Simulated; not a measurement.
Results of HSE06 (PAW) for spinel ZnGa₂O₄.

Settings: plane-wave cutoff 500 eV, 4×4×4 k mesh, gaussian smearing 0.02 eV, scalar-relativistic PAW data made under PBE.

Cell (relaxed with r²SCAN):

```cif
data_Ga4O8Zn2
_chemical_formula_sum 'Zn2 Ga4 O8'
_space_group_name_H-M_alt 'P 1'
_space_group_IT_number 1
_cell_length_a 5.88885
_cell_length_b 5.88885
_cell_length_c 5.88885
_cell_angle_alpha 60.000
_cell_angle_beta 60.000
_cell_angle_gamma 60.000
loop_
_space_group_symop_operation_xyz
  'x, y, z'
loop_
_atom_site_label
_atom_site_type_symbol
_atom_site_fract_x
_atom_site_fract_y
_atom_site_fract_z
_atom_site_occupancy
Zn1 Zn 0.00000 0.00000 0.00000 1
Zn2 Zn 0.25000 0.25000 0.25000 1
Ga1 Ga 0.62500 0.12500 0.62500 1
Ga2 Ga 0.12500 0.62500 0.62500 1
Ga3 Ga 0.62500 0.62500 0.12500 1
Ga4 Ga 0.62500 0.62500 0.62500 1
O1 O 0.38659 0.84022 0.38659 1
O2 O 0.40978 0.86341 0.86341 1
O3 O 0.38659 0.38659 0.84022 1
O4 O 0.86341 0.40978 0.86341 1
O5 O 0.38659 0.38659 0.38659 1
O6 O 0.86341 0.86341 0.86341 1
O7 O 0.84022 0.38659 0.38659 1
O8 O 0.86341 0.86341 0.40978 1
```

**Question.** Estimate the band gap that the calculation returns.

**Answer.** 
* **band gap**: 4.41 eV (on the SCF k mesh)

Note: cell and atoms aren't relaxed at this level (largest force component 0.07 eV/Å, pressure 0.4 GPa).

Spin–orbit coupling is not included.

Computed values are for the static lattice.

Computing time: around 2.5 core-minutes (rough).

The program is a quantum-chemistry and plane-wave code.
